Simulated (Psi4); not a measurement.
# BNH3Cl (SMILES NBCl) at PBE/cc-pVQZ (density fitting, sweep point 6)

What is the energy change on altering one bond length of BNH3Cl at PBE/cc-pVQZ (density fitting, sweep point 6)? 

The calculation is run with Psi4 1.11.

## Step 1: The system as given

BNH3Cl has 6 atoms, charge 0, and is taken as a singlet. SMILES: `NBCl`. The coordinates come from a PBE0-D4/def2-TZVP relaxation.

Bond lengths: N1–B2 1.383 Å, B2–Cl3 1.768 Å, N1–H4 1.005 Å, N1–H5 1.006 Å, B2–H6 1.191 Å. Angles: N1–B2–Cl3 119.7°, N1–B2–H6 121.5°, Cl3–B2–H6 118.8°, B2–N1–H4 122.2°, B2–N1–H5 123.2°, H4–N1–H5 114.7°.

## Step 2: A single-point energy at PBE/cc-pVQZ (density fitting, sweep point 6)

File input.in:

```
memory 1.6 GB

molecule mol {
  0 1
  N     -0.395600    -0.007800    -0.658000
  B      0.369600    -0.158900     0.483700
  Cl     0.529900     1.189300     1.616000
  H     -0.511800    -0.749300    -1.326600
  H     -0.878600     0.844500    -0.888200
  H      0.928800    -1.181900     0.727100
  symmetry c1
}

set {
  basis                cc-pVQZ
  puream               true
  scf_type             df
  dft_radial_points    99
  dft_spherical_points 590
}

e, wfn = energy("pbe", return_wfn=True)
```

Command:

```console
$ psi4 -n 1 input.in input.out
```

input.out, shortened:

```text
[...]
  Running in c1 symmetry.
[...]
  Nuclear repulsion =   85.398153537645072
[...]
  Multiplicity = 1
[...]
  Nalpha       = 16
  Nbeta        = 16
[...]
    Number of basis functions: 259
[...]
   @DF-RKS iter   1:  -540.98871867674427    2.92058e-02   3.99352e-03 ADIIS/DIIS
[...]
   @DF-RKS iter   9:  -541.45407385483190   -1.69251e-07   3.56708e-07 DIIS
[...]
    Orbital Energies [Eh]
    ---------------------
    Doubly Occupied:
       1A   -100.685276     2A    -13.996932     3A     -9.169884
       4A     -6.992259     5A     -6.987314     6A     -6.985675
       7A     -6.535849     8A     -0.814365     9A     -0.745463
      10A     -0.485854    11A     -0.480912    12A     -0.386671
      13A     -0.328723    14A     -0.313763    15A     -0.264630
      16A     -0.260032
[...]
  @DF-RKS Final Energy:  -541.45407385483190
   => Energetics <=
    Nuclear Repulsion Energy =             85.3981535376450722
    One-Electron Energy =                -914.4152035524050461
    Two-Electron Energy =                 327.6249370131297383
    DFT Exchange-Correlation Energy =     -40.0619608532016542
    Empirical Dispersion Energy =           0.0000000000000000
    VV10 Nonlocal Energy =                  0.0000000000000000
    Total Energy =                       -541.4540738548319041
[...]
 Multipole Moments:
 ------------------------------------------------------------------------------------
     Multipole            Electronic (a.u.)      Nuclear  (a.u.)        Total (a.u.)
 ------------------------------------------------------------------------------------
 L = 1.  Multiply by 2.5417464519 to convert [e a0] to [Debye]
 Dipole X            :          1.0506970           -1.5168329           -0.4661359
 Dipole Y            :          2.2810683           -2.5325794           -0.2515111
 Dipole Z            :          3.1786452           -4.0964306           -0.9177854
 Magnitude           :                                                    1.0596559
[...]
```

It took 32 s on 1 thread of Intel Xeon 6975P-C (Granite Rapids), shared host; peak memory 1.3 GiB.

## Step 3: The distorted shape, same level

File bclh3n.dat:

```
memory 1600 MB

molecule {
  0 1
  N     -0.778178     0.067746    -1.228817
  B      0.369600    -0.158900     0.483700
  Cl     0.529900     1.189300     1.616000
  H     -0.894378    -0.673754    -1.897417
  H     -1.261178     0.920046    -1.459017
  H      0.928800    -1.181900     0.727100
  symmetry c1
}

set {
  basis cc-pVQZ
  reference rks
  puream true
  scf_type df
  dft_radial_points 99
  dft_spherical_points 590
}

energy('pbe')
```

Command:

```console
$ psi4 bclh3n.dat bclh3n.out -n 1
```

bclh3n.out, shortened:

```text
[...]
  Running in c1 symmetry.
[...]
  Nuclear repulsion =   74.881022533933276
[...]
  Multiplicity = 1
[...]
  Nalpha       = 16
  Nbeta        = 16
[...]
    Number of basis functions: 259
[...]
   @DF-RKS iter   1:  -540.84359030491373   -1.64811e-01   3.99868e-03 ADIIS/DIIS
[...]
   @DF-RKS iter  10:  -541.33106974974976   -2.78675e-08   3.94018e-07 DIIS
[...]
    Orbital Energies [Eh]
    ---------------------
    Doubly Occupied:
       1A   -100.727975     2A    -13.971395     3A     -9.211115
       4A     -7.033710     5A     -7.028928     6A     -7.026773
       7A     -6.625258     8A     -0.784985     9A     -0.729136
      10A     -0.468839    11A     -0.421001    12A     -0.372757
      13A     -0.340643    14A     -0.330054    15A     -0.283826
      16A     -0.197037
[...]
  @DF-RKS Final Energy:  -541.33106974974976
   => Energetics <=
    Nuclear Repulsion Energy =             74.8810225339332760
    One-Electron Energy =                -893.0308748079195311
    Two-Electron Energy =                 316.6775997175615771
    DFT Exchange-Correlation Energy =     -39.8588171933251232
    Empirical Dispersion Energy =           0.0000000000000000
    VV10 Nonlocal Energy =                  0.0000000000000000
    Total Energy =                       -541.3310697497497586
[...]
 Multipole Moments:
 ------------------------------------------------------------------------------------
     Multipole            Electronic (a.u.)      Nuclear  (a.u.)        Total (a.u.)
 ------------------------------------------------------------------------------------
 L = 1.  Multiply by 2.5417464519 to convert [e a0] to [Debye]
 Dipole X            :          2.1562118           -2.1415588            0.0146531
 Dipole Y            :          2.3026471           -2.4092175           -0.1065705
 Dipole Z            :          4.9833401           -5.0285389           -0.0451987
 Magnitude           :                                                    0.1166829
[...]
```

Wall time 29 s (1 thread of Intel Xeon 6975P-C (Granite Rapids), shared host); peak memory 1.2 GiB.

## Step 4: Outcome

Level: PBE/cc-pVQZ (density fitting, sweep point 6).

| quantity | value |
| --- | --- |
| first shape: total energy | -541.45407 Eh |
| first shape: dipole moment | 2.69 D |
| first shape: HOMO energy | -7.08 eV |
| first shape: LUMO energy | -0.82 eV |
| first shape: HOMO–LUMO gap | 6.26 eV |
| distorted shape: total energy | -541.33107 Eh |
| distorted shape: dipole moment | 0.30 D |
| distorted shape: HOMO energy | -5.36 eV |
| distorted shape: LUMO energy | -2.72 eV |
| distorted shape: HOMO–LUMO gap | 2.64 eV |
| energy change with the N1–B2 bond stretched from 1.383 to 2.074 Å | 3.347 eV |

**Reading.** With the N1–B2 bond stretched from 1.383 to 2.074 Å the energy rises by 3.35 eV (323 kJ/mol). The first shape isn't relaxed at this level, so the change isn't measured from a minimum.
